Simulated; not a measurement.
Subject: the cohesive energy of Yb (fcc, Fm-3m) (energy to part it into free atoms). Reaction: Yb (fcc) → Yb (atom). The value is per atom of the solid.

Yb (fcc, Fm-3m), 1 atom in the cell; spin state with PBE: no moments, k-point mesh 20×20×20 on the run's own vectors.
Space group Fm-3m (No. 225); a = b = c = 5.231 Å, α = β = γ = 90.00°

```json
[
 {"atom": "Yb", "site": "4a", "symmetry": "m-3m", "x": "0.0000", "y": "0.0000", "z": "0.0000"}
]
```
(The calculation used a cell of 1 atom; values per cell refer to that cell.)

An isolated Yb atom (singlet) in a box of 11 × 11 × 12 Å.

Plane-wave PAW calculations with the program, its PAW set soft_1, cutoff 500 eV. The structures are at rest with PBE; other levels are single points on them. Neutral cells; Fermi-Dirac smearing of at most 0.10 eV in the solids, energies taken to zero width. The lattices are those relaxed with PBE, so at other levels the solids can be strained. A dispersion term (D3(BJ), or D4 for r2SCAN) was computed beside these levels and is taken off wherever the name lacks it. Space groups of crystals are read within 0.01 Å. Nuclei at rest; no vibrational terms. Spin-orbit coupling is left out. Runs with 4f elements can settle in higher electronic states, so these values are less sure.

Problem. What is the computed value (r2SCAN)?

Solution. 2.01 eV/atom, for Yb (fcc) → Yb (atom).
